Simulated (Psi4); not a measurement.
# C2H2S (ethynethiol) at B3LYP/aug-pcseg-0 (sweep point 1)

Aim: the vertical ionisation energy of C2H2S (ethynethiol) at B3LYP/aug-pcseg-0 (sweep point 1), from 2 runs. 

The calculation is run with Psi4 1.11.

## 1. The system as given

C2H2S: 5 atoms, total charge 0, spin state singlet. As SMILES, `C#CS`. The shape is that of a PBE0-D4/def2-TZVP optimisation.

Bond lengths: C1–C2 1.204 Å, C2–S3 1.679 Å, C1–H4 1.064 Å, S3–H5 1.346 Å. Angles: C1–C2–S3 175.2°, C2–C1–H4 179.3°, C2–S3–H5 96.7°.

## 2. The energy at B3LYP/aug-pcseg-0 (sweep point 1)

input.in reads:

```
memory 1600 MB

molecule molecule1 {
  0 1
  C     -1.196800    -0.342000     0.001900
  C      0.000700    -0.223700     0.026100
  S      1.678900    -0.197600     0.083400
  H     -2.256800    -0.433400    -0.021800
  H      1.823900     1.123100    -0.131000
  symmetry c1
}

set reference rks
set puream true
set scf_type pk
set dft_radial_points 99
set dft_spherical_points 590

E, wfn = energy('b3lyp/aug-pcseg-0', return_wfn=True)
```

Started as:

```console
$ psi4 input.in input.out -n 1
```

input.out:

```text
[...]
  Running in c1 symmetry.
[...]
  Nuclear repulsion =   78.999381575899974
[...]
  Multiplicity = 1
[...]
  Nalpha       = 15
  Nbeta        = 15
[...]
    Number of basis functions: 49
[...]
   @RKS iter   1:  -474.59078642854058   -6.91856e-02   1.41595e-02 DIIS/ADIIS
[...]
   @RKS iter   8:  -474.86851374414454   -1.32198e-07   7.03428e-07 DIIS
[...]
    Orbital Energies [Eh]
    ---------------------
    Doubly Occupied:
       1A    -88.879232     2A    -10.228431     3A    -10.202839
       4A     -7.896637     5A     -5.974735     6A     -5.969381
       7A     -5.961616     8A     -0.843061     9A     -0.750025
      10A     -0.558674    11A     -0.512274    12A     -0.409784
      13A     -0.364767    14A     -0.305208    15A     -0.257799
[...]
  @RKS Final Energy:  -474.86851374414454
   => Energetics <=
    Nuclear Repulsion Energy =             78.9993815758999745
    One-Electron Energy =                -808.1308508650005251
    Two-Electron Energy =                 284.2081286159353795
    DFT Exchange-Correlation Energy =     -29.9451730709793758
    Empirical Dispersion Energy =           0.0000000000000000
    VV10 Nonlocal Energy =                  0.0000000000000000
    Total Energy =                       -474.8685137441445363
[...]
 Multipole Moments:
 ------------------------------------------------------------------------------------
     Multipole            Electronic (a.u.)      Nuclear  (a.u.)        Total (a.u.)
 ------------------------------------------------------------------------------------
 L = 1.  Multiply by 2.5417464519 to convert [e a0] to [Debye]
 Dipole X            :          1.5168126           -1.6366175           -0.1198049
 Dipole Y            :         -0.5295796            1.0482953            0.5187157
 Dipole Z            :          0.1437700           -0.2344416           -0.0906716
 Magnitude           :                                                    0.5400375
[...]
```

It took 7.8 s on 1 thread of AMD EPYC 7R43 (Zen 3), shared host; peak memory 0.58 GiB.

## 3. The doublet cation

c2h2s.in reads:

```
memory 1.6 GB

molecule molecule1 {
  1 2
  C     -1.196800    -0.342000     0.001900
  C      0.000700    -0.223700     0.026100
  S      1.678900    -0.197600     0.083400
  H     -2.256800    -0.433400    -0.021800
  H      1.823900     1.123100    -0.131000
  units angstrom
  symmetry c1
}

set {
  basis aug-pcseg-0
  reference uks
  puream true
  scf_type pk
  dft_radial_points 99
  dft_spherical_points 590
  maxiter 150
}

E, wfn = energy('b3lyp', return_wfn=True)
```

Started as:

```console
$ psi4 -i c2h2s.in -o c2h2s.out -n 1
```

c2h2s.out:

```text
[...]
  Running in c1 symmetry.
[...]
  Nuclear repulsion =   78.999381575899974
[...]
  Multiplicity = 2
[...]
  Nalpha       = 15
  Nbeta        = 14
[...]
    Number of basis functions: 49
[...]
   @UKS iter   1:  -474.24309627906126    2.78505e-01   1.33051e-02 ADIIS/DIIS
[...]
   @UKS iter  11:  -474.51476628771400   -1.76302e-08   2.97181e-07 DIIS
[...]
   @S^2 Observed:                7.581764864E-01
[...]
    Orbital Energies [Eh]
    ---------------------
    Alpha Occupied:
       1A    -89.187707     2A    -10.506737     3A    -10.500726
       4A     -8.201687     5A     -6.277139     6A     -6.275691
       7A     -6.271005     8A     -1.129058     9A     -1.042055
      10A     -0.818735    11A     -0.777646    12A     -0.677993
      13A     -0.651352    14A     -0.571681    15A     -0.550811
    Alpha Virtual:
      16A     -0.257950    17A     -0.230878    18A     -0.215591
      19A     -0.196375    20A     -0.129682    21A     -0.117190
      22A     -0.095126    23A     -0.094622    24A     -0.080624
      25A     -0.057040    26A     -0.050881    27A     -0.047133
[...]
  @UKS Final Energy:  -474.51476628771400
   => Energetics <=
    Nuclear Repulsion Energy =             78.9993815758999745
    One-Electron Energy =                -799.6464855921383332
    Two-Electron Energy =                 275.8172544768282819
    DFT Exchange-Correlation Energy =     -29.6849167483039267
    Empirical Dispersion Energy =           0.0000000000000000
    VV10 Nonlocal Energy =                  0.0000000000000000
    Total Energy =                       -474.5147662877139965
[...]
 Multipole Moments:
 ------------------------------------------------------------------------------------
     Multipole            Electronic (a.u.)      Nuclear  (a.u.)        Total (a.u.)
 ------------------------------------------------------------------------------------
 L = 1.  Multiply by 2.5417464519 to convert [e a0] to [Debye]
 Dipole X            :          1.0997783           -1.6366175           -0.5368393
 Dipole Y            :         -0.4543751            1.0482953            0.5939202
 Dipole Z            :          0.1159713           -0.2344416           -0.1184703
 Magnitude           :                                                    0.8093039
[...]
```

Wall time 14 s (1 thread of AMD EPYC 7R43 (Zen 3), shared host); peak memory 0.57 GiB.

## 4. Summary of results

Level: B3LYP/aug-pcseg-0 (sweep point 1).

| quantity | value |
| --- | --- |
| singlet C2H2S: total energy | -474.86851 Eh |
| singlet C2H2S: dipole moment | 1.37 D |
| singlet C2H2S: HOMO energy | -7.02 eV |
| singlet C2H2S: LUMO energy | -0.82 eV |
| singlet C2H2S: HOMO–LUMO gap | 6.19 eV |
| doublet cation: total energy | -474.51477 Eh |
| doublet cation: HOMO energy (highest over α and β) | -14.99 eV |
| doublet cation: LUMO energy (lowest over α and β) | -12.27 eV |
| doublet cation: ⟨S²⟩ | 0.758 |
| vertical ionisation energy (to the doublet cation) | 9.626 eV |

What this shows: Removing an electron at fixed nuclei costs 9.63 eV (222 kcal/mol). −ε(HOMO) before ionisation, 7.02 eV, is 2.61 eV below this ionisation energy.
